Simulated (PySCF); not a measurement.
# NClO: electronic excitations at several levels of theory

How much do the electronic excitations of NClO (`O=NCl`) depend on the level of theory, and what does each level cost?

Computed with PySCF 2.14.0, with density-fitted response routines of our own, on a single molecule in the gas phase. Atoms count from 0, in the outputs and in this text.

### Step 1. The molecule as given

3 atoms, charge 0, multiplicity 1; geometry from: GFN2-xTB.

Bonds of the start (Å): O0–N1 1.16, N1–Cl2 1.79.

### Step 2. Geometry optimisation at PBE0-D3(BJ)/def2-TZVP

The job: settings as JSON, then the geometry in Å.

```
{"job": {"xc": "PBE0", "basis": "def2-TZVP", "d3": "d3bj", "grid": 2, "kind": "geom"}, "charge": 0, "multiplicity": 1}
O     -1.552230    -0.209400    -0.005620
N     -0.683130     0.563760    -0.005570
Cl     0.970380    -0.128230     0.004740
```

Log:

```text
step   0  E = -589.86471261  max force = 0.047567
step   1  E = -589.86710029  max force = 0.027657
step   2  E = -589.86898533  max force = 0.009977
step   3  E = -589.86906578  max force = 0.001215
step   4  E = -589.86906830  max force = 0.000063
optimisation converged
```

Wall time 5.8 s (2 threads of Intel Xeon 6975P-C (Granite Rapids), shared host).

The steps of the relaxation:

| step | energy from step 0 (eV) | largest force component (eV/Å) |
| --- | --- | --- |
| 0 | 0.0000 | 2.4460 |
| 1 | -0.0650 | 1.4222 |
| 2 | -0.1163 | 0.5130 |
| 3 | -0.1185 | 0.0625 |
| 4 | -0.1185 | 0.0032 |

Distances of close pairs at the start and the end, largest changes first:

| bond | before (Å) | after (Å) | change (Å) |
| --- | --- | --- | --- |
| N1–Cl2 | 1.792 | 1.944 | +0.151 |
| O0–N1 | 1.163 | 1.127 | -0.037 |

The end geometry stands in the next job.

| at the end point | value |
| --- | --- |
| point group (found at 0.08 Å tolerance) | Cs |
| rotational constants (GHz, main isotopes) | 89.968, 5.878, 5.518 |
| dipole moment (D) | 1.79 |

### Step 3. Ultraviolet spectrum: CAM-B3LYP/def2-TZVPD

The job: settings as JSON, then the geometry in Å.

```
{"job": {"kind": "uv", "xc": "CAM-B3LYP", "basis": "def2-TZVPD", "nstates": 12, "ntriplets": 4}, "charge": 0, "multiplicity": 1}
O     -1.562299    -0.203129    -0.005874
N     -0.751994     0.579619    -0.006068
Cl     1.049313    -0.150360     0.005492
```

With the program's defaults for keys left out, this is: TDDFT CAM-B3LYP/def2-TZVPD, vertical, gas phase, core orbitals frozen in the response.

Log:

```text
coarse grid: 3776 points
cycle   1  E = -589.9727264969  dE =  4.209e-01  |g| = 8.067e-01  |ddm| = 1.507e+00
cycle   2  E = -589.5776854424  dE =  3.950e-01  |g| = 1.649e+00  |ddm| = 1.303e+00
cycle   3  E = -590.1203365988  dE = -5.427e-01  |g| = 1.850e-01  |ddm| = 8.642e-01
cycle   4  E = -590.1214468996  dE = -1.110e-03  |g| = 1.586e-01  |ddm| = 1.878e-01
cycle   5  E = -590.1267894994  dE = -5.343e-03  |g| = 1.379e-02  |ddm| = 9.039e-02
cycle   6  E = -590.1268984741  dE = -1.090e-04  |g| = 4.381e-03  |ddm| = 1.821e-02
cycle   7  E = -590.1269272048  dE = -2.873e-05  |g| = 1.915e-03  |ddm| = 1.282e-02
cycle   8  E = -590.1269323488  dE = -5.144e-06  |g| = 4.623e-04  |ddm| = 6.340e-03
final grid: 33952 points
cycle   9  E = -590.1245465742  dE = -2.315e-06  |g| = 3.219e-03  |ddm| = 1.269e-02
cycle  10  E = -590.1245437973  dE =  2.777e-06  |g| = 5.022e-03  |ddm| = 3.866e-03
cycle  11  E = -590.1245482182  dE = -4.421e-06  |g| = 5.534e-04  |ddm| = 2.285e-03
cycle  12  E = -590.1245482610  dE = -4.276e-08  |g| = 2.258e-04  |ddm| = 3.867e-04
cycle  13  E = -590.1245482754  dE = -1.441e-08  |g| = 5.204e-05  |ddm| = 2.020e-04
cycle  14  E = -590.1245482782  dE = -2.799e-09  |g| = 1.950e-05  |ddm| = 1.148e-04
cycle  15  E = -590.1245482787  dE = -5.231e-10  |g| = 4.547e-06  |ddm| = 6.413e-05
converged SCF energy = -590.1245482787

Static polarisability (au): isotropic 33.374, principal 22.677 25.319 52.125

Singlet excitations
state   eV       nm        f      main configurations
  1   2.7112    457.3   0.00015   H->L 0.96
  2   4.0883    303.3   0.00002   H-1->L 0.96
  3   4.2731    290.2   0.00045   H-2->L 0.78, H->L+1 0.21
  4   5.0368    246.2   0.00184   H-1->L+1 0.92
  5   5.1204    242.1   0.00039   H-2->L+1 0.99
  6   6.6313    187.0   0.46520   H->L+1 0.64, H-2->L 0.20
  7   8.5029    145.8   0.05671   H->L+2 0.70, H->L+5 0.16
  8   8.9286    138.9   0.05162   H->L+5 0.22, H-1->L+3 0.20, H-1->L+5 0.19
  9   8.9664    138.3   0.00347   H->L+4 0.95
 10   9.0481    137.0   0.02120   H->L+3 0.66, H->L+5 0.22
 11   9.1015    136.2   0.00183   H-3->L 0.69, H-5->L 0.22
 12   9.1390    135.7   0.11664   H->L+5 0.34, H-1->L+3 0.28, H-1->L+5 0.16

Triplet excitations (Tamm-Dancoff, eV): 1.9370 3.1954 3.8792 3.9563
```

Run time: 3.2 s. Hardware: 2 threads of Intel Xeon 6975P-C (Granite Rapids), shared host.

The orbitals next to the gap, with their largest atomic shares:

| orbital | eV | atoms |
| --- | --- | --- |
| HOMO−3 | -16.99 | N1 50 %, O0 39 %, Cl2 11 % |
| HOMO−2 | -10.64 | Cl2 87 %, N1 8 %, O0 5 % |
| HOMO−1 | -10.51 | Cl2 89 %, O0 6 %, N1 5 % |
| HOMO | -9.97 | Cl2 48 %, N1 28 %, O0 24 % |
| LUMO | -2.45 | N1 53 %, O0 39 %, Cl2 8 % |
| LUMO+1 | -1.09 | Cl2 42 %, N1 40 %, O0 18 % |
| LUMO+2 | 1.41 | O0 54 %, Cl2 36 %, N1 10 % |

With each of the 12 states as a Gaussian band of 0.4 eV half-width at 1/e, the curve within the window shown has maxima at 187 nm (ε 19,000), 137 nm (ε 7,800) L/(mol cm). Beyond the last state computed it falls off for lack of states. The curve at chosen wavelengths:

```
 nm  ε (L/mol/cm)
131          3512
149          2056
167           433
186         18780
204          2577
222            34
240            84
258            64
277            26
295            19
313            11
331             4
349             1
368             1
386             1
404             3
422             4
440             6
459             6
477             6
495             5
513             4
531             2
550             2
568             1
586             1
```

Ground-state properties from the same run:

| property | computed |
| --- | --- |
| dipole moment (D) | 1.80 |
| polarisability (Å³) | 4.95 |
| HOMO–LUMO gap (eV) | 7.53 |
| −ε(HOMO) (eV) | 9.97 |

### Step 4. Ultraviolet spectrum: PBE0/def2-TZVPD

The job: settings as JSON, then the geometry in Å.

```
{"job": {"kind": "uv", "xc": "PBE0", "basis": "def2-TZVPD", "nstates": 12, "ntriplets": 4}, "charge": 0, "multiplicity": 1}
O     -1.562299    -0.203129    -0.005874
N     -0.751994     0.579619    -0.006068
Cl     1.049313    -0.150360     0.005492
```

With the program's defaults for keys left out, this is: TDDFT PBE0/def2-TZVPD, vertical, gas phase, core orbitals frozen in the response.

Log:

```text
coarse grid: 3776 points
cycle   1  E = -589.7360894153  dE =  4.533e-01  |g| = 7.479e-01  |ddm| = 1.514e+00
cycle   2  E = -588.4858322391  dE =  1.250e+00  |g| = 2.368e+00  |ddm| = 1.773e+00
cycle   3  E = -589.7596110907  dE = -1.274e+00  |g| = 7.615e-01  |ddm| = 1.570e+00
cycle   4  E = -589.8580439281  dE = -9.843e-02  |g| = 2.224e-01  |ddm| = 5.265e-01
cycle   5  E = -589.8699929266  dE = -1.195e-02  |g| = 3.117e-02  |ddm| = 1.361e-01
cycle   6  E = -589.8702701121  dE = -2.772e-04  |g| = 7.085e-03  |ddm| = 2.457e-02
cycle   7  E = -589.8702873967  dE = -1.728e-05  |g| = 2.154e-03  |ddm| = 7.935e-03
cycle   8  E = -589.8702888535  dE = -1.457e-06  |g| = 5.497e-04  |ddm| = 1.973e-03
final grid: 33952 points
cycle   9  E = -589.8693825925  dE =  8.796e-06  |g| = 1.253e-02  |ddm| = 1.937e-02
cycle  10  E = -589.8692395220  dE =  1.431e-04  |g| = 3.077e-02  |ddm| = 1.914e-02
cycle  11  E = -589.8694080289  dE = -1.685e-04  |g| = 1.513e-03  |ddm| = 1.482e-02
cycle  12  E = -589.8694084797  dE = -4.508e-07  |g| = 8.193e-04  |ddm| = 1.631e-03
cycle  13  E = -589.8694086426  dE = -1.629e-07  |g| = 8.724e-05  |ddm| = 6.142e-04
cycle  14  E = -589.8694086445  dE = -1.981e-09  |g| = 1.476e-05  |ddm| = 8.265e-05
cycle  15  E = -589.8694086446  dE = -7.026e-11  |g| = 4.356e-06  |ddm| = 1.885e-05
converged SCF energy = -589.8694086446

Static polarisability (au): isotropic 33.022, principal 22.475 25.159 51.432

Singlet excitations
state   eV       nm        f      main configurations
  1   2.8028    442.4   0.00011   H->L 0.95
  2   3.7219    333.1   0.00002   H-1->L 0.95
  3   4.0933    302.9   0.00064   H-2->L 0.82, H->L+1 0.17
  4   5.1097    242.6   0.00191   H-1->L+1 0.88, H->L+1 0.11
  5   5.2546    236.0   0.00035   H-2->L+1 1.00
  6   6.7381    184.0   0.47072   H->L+1 0.64, H-2->L 0.15, H-1->L+1 0.09
  7   8.5638    144.8   0.03930   H->L+2 0.93
  8   8.9238    138.9   0.04645   H->L+3 0.75, H->L+4 0.09
  9   9.0223    137.4   0.00440   H->L+5 0.95
 10   9.0385    137.2   0.01931   H->L+4 0.36, H-1->L+2 0.24, H-1->L+3 0.19
 11   9.1148    136.0   0.12666   H->L+4 0.51, H-1->L+2 0.20, H-1->L+3 0.19
 12   9.1422    135.6   0.00030   H-3->L 0.75, H-5->L 0.16

Triplet excitations (Tamm-Dancoff, eV): 1.9802 3.3397 3.5598 3.5790
```

Wall time 2.7 s (2 threads of Intel Xeon 6975P-C (Granite Rapids), shared host).

In short: HOMO -8.65 eV, LUMO -3.68 eV; lowest singlet 2.80 eV.

### Step 5. Excited states and response: PBE/def2-TZVPD

The job: settings as JSON, then the geometry in Å.

```
{"job": {"kind": "uv", "xc": "PBE", "basis": "def2-TZVPD", "nstates": 12, "ntriplets": 4}, "charge": 0, "multiplicity": 1}
O     -1.562299    -0.203129    -0.005874
N     -0.751994     0.579619    -0.006068
Cl     1.049313    -0.150360     0.005492
```

With the program's defaults for keys left out, this is: TDDFT PBE/def2-TZVPD, vertical, gas phase, core orbitals frozen in the response.

Log:

```text
coarse grid: 3776 points
cycle   1  E = -589.7329405057  dE =  4.610e-01  |g| = 7.433e-01  |ddm| = 1.527e+00
cycle   2  E = -587.0906148096  dE =  2.642e+00  |g| = 2.949e+00  |ddm| = 2.242e+00
cycle   3  E = -589.3763638806  dE = -2.286e+00  |g| = 1.556e+00  |ddm| = 2.266e+00
cycle   4  E = -589.8187506665  dE = -4.424e-01  |g| = 3.879e-01  |ddm| = 1.072e+00
cycle   5  E = -589.8588967704  dE = -4.015e-02  |g| = 8.037e-02  |ddm| = 2.449e-01
cycle   6  E = -589.8603938350  dE = -1.497e-03  |g| = 3.359e-02  |ddm| = 5.010e-02
cycle   7  E = -589.8607256243  dE = -3.318e-04  |g| = 3.312e-03  |ddm| = 2.724e-02
cycle   8  E = -589.8607271943  dE = -1.570e-06  |g| = 1.690e-03  |ddm| = 2.585e-03
final grid: 33952 points
cycle   9  E = -589.8592337233  dE =  3.195e-05  |g| = 1.821e-02  |ddm| = 2.431e-02
cycle  10  E = -589.8586862718  dE =  5.475e-04  |g| = 5.880e-02  |ddm| = 2.903e-02
cycle  11  E = -589.8592817038  dE = -5.954e-04  |g| = 5.394e-03  |ddm| = 2.339e-02
cycle  12  E = -589.8592889843  dE = -7.281e-06  |g| = 1.978e-03  |ddm| = 5.448e-03
cycle  13  E = -589.8592899692  dE = -9.848e-07  |g| = 3.605e-04  |ddm| = 1.716e-03
cycle  14  E = -589.8592900018  dE = -3.263e-08  |g| = 5.234e-05  |ddm| = 3.250e-04
cycle  15  E = -589.8592900025  dE = -7.187e-10  |g| = 1.613e-05  |ddm| = 4.050e-05
converged SCF energy = -589.8592900025

Static polarisability (au): isotropic 33.928, principal 23.095 26.031 52.658

Singlet excitations
state   eV       nm        f      main configurations
  1   2.7906    444.3   0.00001   H->L 0.78, H-1->L 0.22
  2   2.9520    420.0   0.00008   H-1->L 0.78, H->L 0.22
  3   3.6374    340.9   0.00571   H-2->L 0.86, H->L+1 0.12
  4   4.8788    254.1   0.00121   H-1->L+1 0.83, H->L+1 0.17
  5   5.1822    239.3   0.00026   H-2->L+1 1.00
  6   6.6106    187.6   0.42735   H->L+1 0.61, H-1->L+1 0.13, H-2->L 0.11
  7   7.9682    155.6   0.01826   H->L+2 0.96
  8   8.2650    150.0   0.07718   H->L+3 0.61, H-1->L+2 0.34
  9   8.2941    149.5   0.02789   H-1->L+2 0.56, H->L+3 0.35
 10   8.4322    147.0   0.00759   H->L+4 1.00
 11   8.4959    145.9   0.04488   H->L+5 0.88
 12   8.5466    145.1   0.01430   H-2->L+2 0.99

Triplet excitations (Tamm-Dancoff, eV): 2.0878 2.7279 2.8317 3.6217
```

Wall time 2.5 s (2 threads of Intel Xeon 6975P-C (Granite Rapids), shared host).

In short: HOMO -7.34 eV, LUMO -4.82 eV; lowest singlet 2.79 eV.

### Step 6. TDDFT and polarisability: B3LYP/def2-TZVPD

The job: settings as JSON, then the geometry in Å.

```
{"job": {"kind": "uv", "xc": "B3LYP", "basis": "def2-TZVPD", "nstates": 12, "ntriplets": 4}, "charge": 0, "multiplicity": 1}
O     -1.562299    -0.203129    -0.005874
N     -0.751994     0.579619    -0.006068
Cl     1.049313    -0.150360     0.005492
```

Method: TDDFT B3LYP/def2-TZVPD, vertical, gas phase, core orbitals frozen in the response.

Log:

```text
coarse grid: 3776 points
cycle   1  E = -590.0418202873  dE =  4.582e-01  |g| = 7.706e-01  |ddm| = 1.522e+00
cycle   2  E = -588.5576334844  dE =  1.484e+00  |g| = 2.548e+00  |ddm| = 1.868e+00
cycle   3  E = -590.0103067971  dE = -1.453e+00  |g| = 9.386e-01  |ddm| = 1.719e+00
cycle   4  E = -590.1613176020  dE = -1.510e-01  |g| = 2.647e-01  |ddm| = 6.536e-01
cycle   5  E = -590.1787150472  dE = -1.740e-02  |g| = 3.953e-02  |ddm| = 1.656e-01
cycle   6  E = -590.1791367055  dE = -4.217e-04  |g| = 9.506e-03  |ddm| = 3.016e-02
cycle   7  E = -590.1791625222  dE = -2.582e-05  |g| = 2.432e-03  |ddm| = 9.450e-03
cycle   8  E = -590.1791641397  dE = -1.618e-06  |g| = 5.463e-04  |ddm| = 1.840e-03
final grid: 33952 points
cycle   9  E = -590.1767538123  dE = -7.529e-07  |g| = 5.262e-03  |ddm| = 1.584e-02
cycle  10  E = -590.1767320569  dE =  2.176e-05  |g| = 1.213e-02  |ddm| = 7.185e-03
cycle  11  E = -590.1767582909  dE = -2.623e-05  |g| = 7.786e-04  |ddm| = 5.070e-03
cycle  12  E = -590.1767583186  dE = -2.775e-08  |g| = 5.338e-04  |ddm| = 8.156e-04
cycle  13  E = -590.1767583990  dE = -8.039e-08  |g| = 5.485e-05  |ddm| = 4.465e-04
cycle  14  E = -590.1767583997  dE = -6.937e-10  |g| = 1.168e-05  |ddm| = 4.072e-05
converged SCF energy = -590.1767583997

Static polarisability (au): isotropic 33.503, principal 22.816 25.543 52.149

Singlet excitations
state   eV       nm        f      main configurations
  1   2.7704    447.5   0.00011   H->L 0.95
  2   3.5024    354.0   0.00002   H-1->L 0.95
  3   3.9213    316.2   0.00110   H-2->L 0.83, H->L+1 0.16
  4   4.9662    249.7   0.00153   H-1->L+1 0.87, H->L+1 0.12
  5   5.1282    241.8   0.00031   H-2->L+1 1.00
  6   6.6349    186.9   0.45542   H->L+1 0.63, H-2->L 0.14, H-1->L+1 0.10
  7   8.2886    149.6   0.03734   H->L+2 0.96
  8   8.6565    143.2   0.04234   H->L+3 0.83
  9   8.7484    141.7   0.05794   H-1->L+2 0.58, H-1->L+3 0.17, H->L+4 0.11
 10   8.7904    141.0   0.00438   H->L+5 0.98
 11   8.8607    139.9   0.08208   H->L+4 0.80, H-1->L+2 0.10
 12   8.9221    139.0   0.04788   H-2->L+2 0.81, H-2->L+3 0.16

Triplet excitations (Tamm-Dancoff, eV): 2.0032 3.2941 3.3674 3.4408
```

Wall time 2.6 s (2 threads of Intel Xeon 6975P-C (Granite Rapids), shared host).

In short: HOMO -8.44 eV, LUMO -3.99 eV; lowest singlet 2.77 eV.

### Step 7. Side by side: electronic excitations

Excitations and ground-state properties, with basis size and wall time:

| run | lowest singlet (eV) | brightest (eV) | f | gap (eV) | α (Å³) | μ (D) | functions | time |
| --- | --- | --- | --- | --- | --- | --- | --- | --- |
| CAM-B3LYP/def2-TZVPD | 2.71 | 6.63 | 0.465 | 7.53 | 4.95 | 1.80 | 123 | 3.2 s |
| PBE0/def2-TZVPD | 2.80 | 6.74 | 0.471 | 4.97 | 4.89 | 1.81 | 123 | 2.7 s |
| PBE/def2-TZVPD | 2.79 | 6.61 | 0.427 | 2.52 | 5.03 | 1.68 | 123 | 2.5 s |
| B3LYP/def2-TZVPD | 2.77 | 6.63 | 0.455 | 4.45 | 4.96 | 1.74 | 123 | 2.6 s |

### Step 8. Summary of results

| quantity | value |
| --- | --- |
| point group | Cs |
| rotational constants (main isotopes) | 89.97, 5.88, 5.52 GHz |
| lowest singlet (CAM-B3LYP/def2-TZVPD) | 2.71 eV (457 nm), f = 0.000 |
| brightest single state of those computed | state 6, 6.63 eV, f = 0.465 |
| lowest triplet | 1.94 eV |
| range of the lowest singlet | 2.71 to 2.80 eV |

**Reading.** Single values in the summary come from the first run of each kind that ended normally (CAM-B3LYP/def2-TZVPD), which need not be the best level. Over 4 steps the energy fell by 0.119 eV; of the bonded pairs, N1–Cl2 changed most, 1.792 to 1.944 Å. The first singlet state (HOMO→LUMO 0.96) lies at 2.71 eV and is dark; of the 12 states computed, the strongest absorption comes from state 6 at 6.63 eV. The lowest triplet lies 0.77 eV below the lowest singlet (triplets in Tamm-Dancoff, singlets in full TDDFT). The lowest singlet runs from 2.71 eV (CAM-B3LYP/def2-TZVPD) to 2.80 eV (PBE0/def2-TZVPD), while the orbital gap spans 2.52 to 7.53 eV: the excitation energy moves far less from run to run than the orbital gap does. The lowest state need not be the same one in every run.
